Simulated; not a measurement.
Input for the program: R-CCSDT(Q)/cc-pVDZ on C2H4 (SMILES C=C), 2S+1 = 1, a spin state set in the input, which need not be the lowest.

Input:
```yaml
crystal:
  periodic: [false, false, false]
  atoms:
    - {symbol: C, position_ang: [-0.66203009, -0.00497945, -0.01848744]}
    - {symbol: C, position_ang: [0.66203009, 0.00497945, 0.01848744]}
    - {symbol: H, position_ang: [-1.23918624, 0.91176517, -0.00780313]}
    - {symbol: H, position_ang: [-1.22384631, -0.93029085, -0.06097800]}
    - {symbol: H, position_ang: [1.23918624, -0.91176517, 0.00780313]}
    - {symbol: H, position_ang: [1.22384631, 0.93029085, 0.06097800]}
basis:
  gaussian:
    orbitals: cc-pVDZ
magnetization: {spin_polarized: false}
correlation: {method: ccsdt_q, electrons: outside_noble_gas}
scf: {omitted_lower_state_checks: [cluster_reference]}
```

Program output:

```
WARN dft: RAYON_NUM_THREADS=1 ignored (pool sized by the plan → 1); use --threads N
Functional definition: HF
these checks for a lower state are left out or cut short: cluster_reference
integrals: 0.02 GiB planned
898 factors; integrals over basis functions are off by at most 1.6e-7 eV
mean field: 0.08 GiB planned
mean field evaluation 1: about -2122.3798 eV, gradient 2.0e1 eV
mean field evaluation 2: about -2122.3810 eV, gradient 2.0e1 eV
mean field evaluation 4: about -2123.5706 eV, gradient 1.7e0 eV
mean field evaluation 8: about -2123.5805 eV, gradient 3.9e-5 eV
mean field -2123.58049234 eV, -78.0401436790 hartree, gradient 6.1e-7 eV, S^2 0.000000; 0 other end points of the search recorded, 0 dependent functions left out
2 core orbitals not correlated
reference -2123.58049234 eV, -78.0401436790 hartree; 6, 6 occupied and 40, 40 virtual orbitals, 898 factors
second order -7.46343079 eV of doubles, -0.00000000 eV of singles
coupled cluster: 0.36 GiB planned
cycle   1  -7.98964450 eV  change   -5.3e-1 eV  update   7.3e-2
cycle   2  -8.43094782 eV  change   -4.4e-1 eV  update   3.2e-2
cycle   3  -8.57361528 eV  change   -1.4e-1 eV  update   1.4e-2
cycle   4  -8.55833605 eV  change    1.5e-2 eV  update   4.7e-3
cycle   5  -8.56273892 eV  change   -4.4e-3 eV  update   1.6e-3
cycle   6  -8.56477302 eV  change   -2.0e-3 eV  update   5.3e-4
cycle   7  -8.56456130 eV  change    2.1e-4 eV  update   1.5e-4
cycle   8  -8.56457150 eV  change   -1.0e-5 eV  update   4.6e-5
cycle   9  -8.56460610 eV  change   -3.5e-5 eV  update   1.5e-5
cycle  10  -8.56459114 eV  change    1.5e-5 eV  update   4.4e-6
cycle  11  -8.56459066 eV  change    4.7e-7 eV  update   1.7e-6
cycle  12  -8.56459217 eV  change   -1.5e-6 eV  update   4.8e-7
cycle  13  -8.56459279 eV  change   -6.2e-7 eV  update   1.7e-7
coupled cluster: 0.36 GiB planned
perturbative correction -0.01670685 eV, -0.0006139656 hartree
Total energy: -2132.16179199 eV, -78.3555006244 hartree
Checks for a lower state left out: cluster_reference
```

The calculation finished and met its thresholds.

Cost: around 16 core-seconds (rough).
